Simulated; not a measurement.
This script for an active-space calculation of AlH₃SSi, SMILES [AlH]1[SiH2][S]1 with the DFT code, driven from Python holds a mistake.

`cas_alh3ssi.py`
```python
"""Active-space calculation on AlH3SSi."""

import dft as az

BASIS = "6-31G*"

geometry_ang = [
    ("Al", [-1.2118, -0.6658, -0.3347]),
    ("Si", [0.7725, 0.2666, 0.412]),
    ("S", [-0.8488, 1.6168, -0.0197]),
    ("H", [-1.5823, -1.7807, -1.3619]),
    ("H", [1.8645, 0.3472, -0.5923]),
    ("H", [1.0481, 0.1518, 1.8505]),
]
geometry = az.Crystal.molecule()
for symbol, xyz in geometry_ang:
    geometry = geometry.atom(symbol, xyz)

calculation = geometry.calculation().basis(gaussian=BASIS).correlation(active_electrons=4, active_orbitals=4)
for method in ["sc_nevpt2"]:
    data = (calculation if method is None else calculation.correlation(method)).run(nproc=4, threads=1).report
    space = data["configurations"]
    state = space["states"][0]
    print(method or "casscf", f"total {data['free_energy_ev'] / 27.211386246:.6f} Ha, active-space state {state['energy']['hartree']:.6f} Ha, mean field {data['reference_energy_ev'] / 27.211386246:.6f} Ha")
    print("  determinants", state["n_determinants"], " natural occupations", [round(n, 3) for n in space["natural_occupations"]])
```

Running `python cas_alh3ssi.py` prints:
```text
Traceback (most recent call last):
  File "cas_alh3ssi.py", line 21, in <module>
    data = (calculation if method is None else calculation.correlation(method)).run(nproc=4, threads=1).report
           ~~~~~~~~~~~~~~~~~~~~~~~~~~~~~~~~~~~~~~~~~~~~~~~~~~~~~~~~~~~~~~~~~~~~~~~~^^^^^^^^^^^^^^^^^^^^
TypeError: Calculation.run() got an unexpected keyword argument 'nproc'
```

Find the fault and give the corrected script.

The fault: run() has no such keyword. Mended:

```diff
--- before
+++ after
@@ -20,3 +20,3 @@
 for method in ["sc_nevpt2"]:
-    data = (calculation if method is None else calculation.correlation(method)).run(nproc=4, threads=1).report
+    data = (calculation if method is None else calculation.correlation(method)).run(threads=1).report
     space = data["configurations"]
```

After the fix:

`python cas_alh3ssi.py` gives:
```text
sc_nevpt2 total -930.323750 Ha, active-space state -930.103062 Ha, mean field -930.073372 Ha
  determinants 36  natural occupations [1.98, 1.973, 0.027, 0.02]
```

Notes:
- Total energies depend on the basis set; only differences at equal settings carry meaning.
- The geometry is a force-field or estimated start, not a minimum of this method, and the basis set is short of its limit. The active space starts as a window about the frontier orbitals and is then optimised, not chosen by chemistry.
- Wall time of the script: 9.9 s on 1 thread of AMD EPYC 7B13 (Zen 3) (shared host), peak memory 0.2 GiB.
